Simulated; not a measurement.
Input (PBE-QIDH/def2-TZVPD):

Input:
```yaml
crystal:
  periodic: [false, false, false]
  atoms:
    - {symbol: C, position_ang: [1.37760322, 0.01843291, 0.01132496]}
    - {symbol: C, position_ang: [0.10270912, 0.44661529, -0.00225393]}
    - {symbol: H, position_ang: [2.05690146, 0.90275969, 0.01081884]}
    - {symbol: H, position_ang: [-0.21628020, 1.51104003, -0.01231293]}
    - {symbol: C, position_ang: [-1.08779556, -0.49380738, -0.00560757]}
    - {symbol: H, position_ang: [-0.72120087, -1.52504187, 0.00461626]}
    - {symbol: H, position_ang: [-1.74458285, -0.35197269, 0.86878207]}
    - {symbol: H, position_ang: [-1.72993823, -0.36423013, -0.89268502]}
basis:
  gaussian:
    orbitals: def2-TZVPD
hamiltonian:
  xc: {name: PBE-QIDH}
total_charge: -1
magnetization: {spin_polarized: false}
correlation: {electrons: outside_noble_gas}
```

Output:

```
WARN dft: RAYON_NUM_THREADS=4 ignored (pool sized by the plan → 4); use --threads N
Functional definition: PBE-QIDH
integrals: 0.16 GiB planned
1078 factors; integrals over basis functions are off by at most 1.2e-3 eV
mean field: 0.66 GiB planned
mean field evaluation 1: about -3179.3547 eV, gradient 2.6e1 eV
mean field evaluation 2: about -3179.3537 eV, gradient 2.6e1 eV
mean field evaluation 4: about -3181.3598 eV, gradient 3.2e0 eV
mean field evaluation 8: about -3181.4028 eV, gradient 1.5e-1 eV
mean field evaluation 16: about -3181.4029 eV, gradient 2.9e-5 eV
mean field -3181.40290792 eV, -116.9144004336 hartree, gradient 6.3e-6 eV, S^2 0.000000; 0 other end points of the search recorded, 0 dependent functions left out
3 core orbitals not correlated
reference -3181.40292296 eV, -116.9144009865 hartree; 9, 9 occupied and 144, 144 virtual orbitals, 1078 factors
second order -15.75605961 eV of doubles, -0.00000000 eV of singles
Total energy: -3186.65494283 eV, -117.1074091567 hartree
```
